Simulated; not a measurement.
`CCOCF` + `N=CCl` → `FC/N=C/Cl` + `CCO`  (substitution at a C–O bond)

Computed with an electronic-structure code on PBE0-D4/def2-TZVP structures; ΔE is electronic, products minus reactants. CBS: MP2 limit from def2 TZ/QZ plus the TZ coupled-cluster correction, frozen cores. This one scheme is used for every species. DFT in def2-TZVPP. One conformer a species, not always the lowest.

```json
{"species": "`CCOCF`", "RPA@PBE/def2-TZVPP energy (Eh)": "-293.64905"}
{"species": "`N=CCl`", "RPA@PBE/def2-TZVPP energy (Eh)": "-553.85967"}
{"species": "`FC/N=C/Cl`", "RPA@PBE/def2-TZVPP energy (Eh)": "-692.40501"}
{"species": "`CCO`", "RPA@PBE/def2-TZVPP energy (Eh)": "-155.10197"}
```

Work out ΔE.

ΔE = (-692.40501) + (-155.10197) − (-293.64905) − (-553.85967) = 0.00174 Eh = +4.6 kJ/mol. CCSD(T)/CBS gives -0.7 kJ/mol.

Largest T1 diagnostic among the species: 0.012.

Leaving LDA and LC-ωPBE aside and taking each functional with its dispersion term where it has one, the values, not all of them listed here, spread over 4.9 kJ/mol, from HSE06-D4 to B97M-V. At CCSD(T), def2-SVP lies +4.7 kJ/mol from the extrapolated value and def2-TZVPP +1.6 kJ/mol.

Wall times of runs on species here (5 to 12 atoms): LC-wPBE/def2-TZVPP single point (3 runs), 1.2 to 3 s each; PBE0-D4/def2-TZVP vibrational analysis (4 runs), 28 s to 2.2 min each. They ran on 2 to 4 threads of Arm Neoverse V1 or Arm Neoverse V2 (where recorded). Some hosts were shared, so the times are rough. The program was a development build.
